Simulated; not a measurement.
Geometry (Å), basis def2-TZVPD:
```xyz
9

C      0.00080    -0.02177     0.41324
C     -0.00025    -0.78565    -0.85207
C     -0.00289     0.75882    -0.86330
C      0.00340    -0.09815     1.74489
H     -0.90818    -1.28776    -1.19153
H      0.90812    -1.28467    -1.19490
H      0.90395     1.25679    -1.21086
H     -0.91270     1.25371    -1.20749
H      0.00239     0.94242     2.14817
```

Output of a run of the program:

```
WARN dft: RAYON_NUM_THREADS=4 ignored (pool sized by the plan → 4); use --threads N
Functional definition: wB97X-V
integrals: 0.10 GiB planned
951 factors; their error is unknown
integrals: 0.14 GiB planned
368 factors; integrals over basis functions are off by at most 6.5e-6 eV
mean field: 1.19 GiB planned
mean field evaluation 1: about -4223.4251 eV, gradient 3.1e1 eV
mean field evaluation 2: about -4224.3012 eV, gradient 2.8e1 eV
mean field evaluation 4: about -4226.2606 eV, gradient 2.2e0 eV
mean field evaluation 8: about -4226.2837 eV, gradient 7.1e-2 eV
mean field evaluation 16: about -4226.2612 eV, gradient 2.4e-4 eV
mean field -4226.26123426 eV, -155.3122356963 hartree, gradient 4.5e-5 eV, S^2 0.000000; 0 other end points of the search recorded, 0 dependent functions left out
the calculation of the forces begins
reference -4226.26123168 eV, -155.3122356013 hartree; 15, 15 occupied and 178, 178 virtual orbitals, 951 factors
Total energy: -4226.26123168 eV, -155.3122356013 hartree
Atom 0 at     0.000804    -0.021772     0.413241 Å, force    -0.000095    -0.021717    -0.071178 eV/Å
Atom 1 at    -0.000247    -0.785653    -0.852066 Å, force    -0.000220     0.046575    -0.076042 eV/Å
Atom 2 at    -0.002890     0.758822    -0.863302 Å, force     0.000191    -0.077010     0.032667 eV/Å
Atom 3 at     0.003404    -0.098146     1.744895 Å, force    -0.000019     0.070493     0.054128 eV/Å
Atom 4 at    -0.908177    -1.287757    -1.191530 Å, force    -0.055159     0.014596     0.021611 eV/Å
Atom 5 at     0.908117    -1.284672    -1.194900 Å, force     0.055189     0.014784     0.021407 eV/Å
Atom 6 at     0.903950     1.256795    -1.210861 Å, force     0.052847    -0.007717     0.021998 eV/Å
Atom 7 at    -0.912701     1.253710    -1.207490 Å, force    -0.052738    -0.007896     0.022194 eV/Å
Atom 8 at     0.002386     0.942415     2.148168 Å, force     0.000005    -0.032107    -0.026783 eV/Å
Dipole moment:    -0.002953     0.345255    -1.275353 e Å
```

### Question
Write an input that produces this run.

### Answer
One answer among several that fit: 
Input:
```yaml
crystal:
  periodic: [false, false, false]
  atoms:
    - {symbol: C, position_ang: [0.00080378, -0.02177211, 0.41324146]}
    - {symbol: C, position_ang: [-0.00024699, -0.78565312, -0.85206570]}
    - {symbol: C, position_ang: [-0.00289049, 0.75882242, -0.86330175]}
    - {symbol: C, position_ang: [0.00340449, -0.09814573, 1.74489492]}
    - {symbol: H, position_ang: [-0.90817693, -1.28775662, -1.19152984]}
    - {symbol: H, position_ang: [0.90811688, -1.28467239, -1.19490016]}
    - {symbol: H, position_ang: [0.90395000, 1.25679477, -1.21086112]}
    - {symbol: H, position_ang: [-0.91270055, 1.25370994, -1.20749014]}
    - {symbol: H, position_ang: [0.00238584, 0.94241549, 2.14816769]}
basis:
  gaussian:
    orbitals: def2-TZVPD
hamiltonian:
  xc: {name: wB97X-V}
total_charge: -1
output: {forces: true}
```
